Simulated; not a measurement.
Input for the program: R-revPBE/def2-TZVPPD on CHN (SMILES C#N) with ghost functions. Files ending in .json are basis or fitting sets from the Basis Set Exchange.

Input:
```yaml
crystal:
  periodic: [false, false, false]
  atoms:
    - {symbol: C, position_ang: [-0.43984196, -0.08430315, -0.45793347]}
    - {symbol: N, position_ang: [-0.26343036, -0.21408534, 0.66507120]}
    - {symbol: H, position_ang: [-0.60444194, 0.03680709, -1.50541032]}
basis:
  gaussian:
    orbitals: def2-TZVPPD.json
    ghost_atoms:
      - {symbol: Br, position_ang: [0.28213495, -0.61514624, 4.13039079]}
      - {symbol: H, position_ang: [0.06018047, -0.45154071, 2.72170458]}
hamiltonian:
  xc: {name: revPBE}
scf: {lower_state_search: off}
```

It printed:

```
WARN dft: RAYON_NUM_THREADS=2 ignored (pool sized by the plan → 2); use --threads N
Functional definition: revPBE
these checks for a lower state are left out or cut short: stability, starts, cluster_reference, orbital_swaps, neighbouring_geometries, increment
integrals: 0.06 GiB planned
878 factors; their error is unknown
mean field: 0.50 GiB planned
mean field evaluation 1: about -2538.0786 eV, gradient 4.7e1 eV
mean field evaluation 2: about -2522.5895 eV, gradient 9.0e1 eV
mean field evaluation 4: about -2542.5849 eV, gradient 3.8e0 eV
mean field evaluation 8: about -2542.6147 eV, gradient 4.5e-2 eV
mean field -2542.61466639 eV, -93.4393655437 hartree, gradient 8.5e-6 eV, S^2 0.000000; 0 other end points of the search recorded, 0 dependent functions left out
reference -2542.61470955 eV, -93.4393671297 hartree; 7, 7 occupied and 158, 158 virtual orbitals, 878 factors
Total energy: -2542.61470955 eV, -93.4393671297 hartree
Checks for a lower state left out: stability, starts, cluster_reference, orbital_swaps, neighbouring_geometries, increment
```

The calculation finished and met its thresholds.

Cost: very roughly 0.7 core-seconds.
